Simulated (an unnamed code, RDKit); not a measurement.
Species: allene, C₃H₄, net charge 0, singlet state. SMILES: C=C=C

Atoms: C1, C2, C3, H4, H5, H6, H7. Bonds: C1-C2, C1-C3, C2-H4, C2-H5, C3-H6, C3-H7.

Optimised bond lengths (Å) and angles (degrees) at several levels: MMFF94 with RDKit; PBE/def2-TZVP with the unnamed code; r2SCAN/def2-TZVP with the unnamed code.

```json
[
 {"coordinate": "C1-C2", "MMFF94": "1.297", "PBE/def2-TZVP": "(withheld)", "r2SCAN/def2-TZVP": "1.301"},
 {"coordinate": "C2-H4", "MMFF94": "1.084", "PBE/def2-TZVP": "(withheld)", "r2SCAN/def2-TZVP": "1.085"},
 {"coordinate": "C2-C1-C3", "MMFF94": "180.0", "PBE/def2-TZVP": "(withheld)", "r2SCAN/def2-TZVP": "180.0"},
 {"coordinate": "C1-C2-H4", "MMFF94": "120.7", "PBE/def2-TZVP": "(withheld)", "r2SCAN/def2-TZVP": "121.2"},
 {"coordinate": "H4-C2-H5", "MMFF94": "118.7", "PBE/def2-TZVP": "(withheld)", "r2SCAN/def2-TZVP": "117.5"}
]
```

**Question.** Complete the blanks.

**Answer.** 
- C1-C2, PBE/def2-TZVP: 1.308
- C2-H4, PBE/def2-TZVP: 1.093
- C2-C1-C3, PBE/def2-TZVP: 180.0
- C1-C2-H4, PBE/def2-TZVP: 121.3
- H4-C2-H5, PBE/def2-TZVP: 117.3
